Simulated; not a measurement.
How the band gap of GeSe (Pnma, No. 62) moves with the method

No measured value is used here.

| level (code) | value (eV) | cell (Å³/atom) |
|---|---|---|
| LDA | 0.63 (indirect) | 22.91 |
| PBE+SOC | 0.66 (indirect) | 22.91 |
| PBEsol | 0.63 (indirect) | 22.91 |
| PBE-D3(BJ) | 0.77 | 23.53 |
| PBE-D4 | 0.51 | 22.34 |
| B3LYP (VWN-RPA form) | … | 22.91 |
| HSE06 | … | 22.91 |
| PBE0 | … | 22.91 |
| G0W0@HSE06 | 1.57 | 22.91 |
| G0W0@PBEsol+SOC | 1.07 | 22.91 |

**Question.** What belongs in the gaps?

**Answer.** 
- B3LYP (VWN-RPA form), value (eV): 1.70 (indirect)
- HSE06, value (eV): 1.18 (indirect)
- PBE0, value (eV): 1.80 (indirect)

Computed values are for a static lattice. Levels without +SOC have no spin–orbit coupling; where heavier elements are present it shifts gaps, mostly down, and can invert bands.  PBE-D3(BJ), PBE-D4: the gap is read on the k mesh or supercell of the run alone and can be too large. G0W0@HSE06, G0W0@PBEsol+SOC: the largest k mesh was 2×4×4, which can miss the band edges and make the gap too large, and can't tell a direct gap from an indirect one here. Filled d or f shells below the valence bands can shift G0W0 gaps through exchange with them, which wasn't tested here. G0W0@HSE06: GW on a hybrid start was not checked against another program. G0W0@PBEsol+SOC: spin–orbit coupling enters as the shift of the gap found with a semilocal functional. Values are at the measured cell; PBE-D3(BJ) at the level's own equilibrium cell; PBE-D4 at the level's own relaxed cell. In the PBE-D3(BJ) and PBE-D4 runs an interatomic distance lies near a switch of the dispersion term, which can move the cell and with it the gap. Cutoffs and k meshes differ between the levels. The program's density-functional and Hartree–Fock values are scalar-relativistic unless marked +SOC, with PAW data made under PBE.
